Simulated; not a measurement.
# Molecular dynamics of F₂H₂Si

Input file:

```yaml
crystal:
  periodic: [false, false, false]
  atoms:
    - { symbol: Si, position_ang: [-0.03589, -0.05442, 0.03185] }
    - { symbol: H, position_ang: [0.018313, 0.05286, 1.505964] }
    - { symbol: F, position_ang: [1.496665, 0.046042, -0.54571] }
    - { symbol: F, position_ang: [-0.704345, 1.304346, -0.542956] }
    - { symbol: H, position_ang: [-0.79087, -1.233876, -0.433474] }
basis:
  gaussian: { orbitals: def2-SVP }
hamiltonian:
  xc: pbe0
  dispersion: d4
md:
  timestep: 0.5
  n_steps: 166
  ensemble: nvt_nose_hoover
  temperature: 3000.0
  initial_velocities: maxwell_boltzmann
  seed: 1862
```

Run as:

```bash
$ dft run input.yaml --threads 1 --pin off --max-ram 2048MiB --backend cpu --events-out ev --progress --plain --runs-dir out
```

It goes on from the last frame of an earlier run, with new velocities.

Output, in part (step lines, the closing report, with atoms numbered from 0):

```
md step     0: t =     0.00 fs  T =  3000.0 K  F+E_penalty+E_count = -13331.45698839 eV  E_kin = 1.163340 eV  conserved = -13330.29364840 eV  (20 SCF iters)
[... lines left out ...]
Total energy: -13330.79034484 eV, -489.8975092388 hartree
Atom 0 at     0.027218     0.064097    -0.037770 Å, force     1.360954     0.129107     1.303476 eV/Å
Atom 1 at     0.419599    -0.012194     1.505933 Å, force    -1.228758     0.378518    -1.398517 eV/Å
Atom 2 at     1.629145    -0.158626    -0.465134 Å, force    -1.675171     0.854639    -0.474241 eV/Å
Atom 3 at    -0.952806     1.321330    -0.505468 Å, force     1.660367    -0.399853     0.628528 eV/Å
Atom 4 at    -0.764511    -0.933557    -0.718917 Å, force    -0.117391    -0.962411    -0.059245 eV/Å
Dipole moment:    -0.131105    -0.123952     0.129860 e Å
```

The steps, from the saved trajectory:

```
time (fs)  T (K)  potential energy less start (eV)  conserved less start (meV/atom)
        0   3000                             0.000                             0.00
      2.5   1594                             0.552                             1.31
        5   1857                             0.445                             0.36
      7.5   1758                             0.486                             0.64
       10    794                             0.862                             0.98
     12.5    877                             0.831                             1.08
       15   1902                             0.431                             0.09
     17.5    799                             0.867                             1.30
       20   1302                             0.669                             0.39
     22.5   1423                             0.627                             0.67
       25    751                             0.892                             1.04
     27.5   1180                             0.728                             1.04
       30   2351                             0.275                             0.16
     32.5   1441                             0.640                             1.25
       35   1991                             0.428                             0.41
     37.5   2117                             0.388                             0.59
       40   1151                             0.772                             1.14
     42.5   1605                             0.600                             0.99
       45   2718                             0.174                             0.14
     47.5   1633                             0.611                             1.39
       50   2491                             0.282                             0.30
     52.5   2674                             0.226                             0.53
       55   1363                             0.748                             1.16
     57.5   1372                             0.750                             1.04
       60   2221                             0.428                             0.29
     62.5    960                             0.932                             1.12
       65   1337                             0.788                             0.60
     67.5   2137                             0.490                             0.45
       70   1047                             0.928                             1.18
     72.5   1056                             0.930                             1.09
       75   1990                             0.578                             0.49
     77.5   1148                             0.920                             0.81
       80   1052                             0.964                             0.96
     82.5   2007                             0.607                             0.42
```

All steps were run. The conserved energy stayed within 1.9 meV per atom of its start (net change 0.61 meV per atom), so the integration is sound. The mean temperature of the second half is 44 % below the set value. A run of 0.083 ps of so small a system gives no equilibrium averages.

The same pairs are bonded in the first frame and the last. Pairs count as bonded within 1.25 times the sum of covalent radii (0.12 Å more for H–H).

Last frame:

```xyz
5
Properties=species:S:1:pos:R:3
Si 0.027 0.064 -0.038
H 0.420 -0.012 1.506
F 1.629 -0.159 -0.465
F -0.953 1.321 -0.505
H -0.764 -0.934 -0.719
```

The run took 3.1 min on 1 thread of Arm Neoverse V1, with other jobs on the host, peak memory 0.086 GiB.
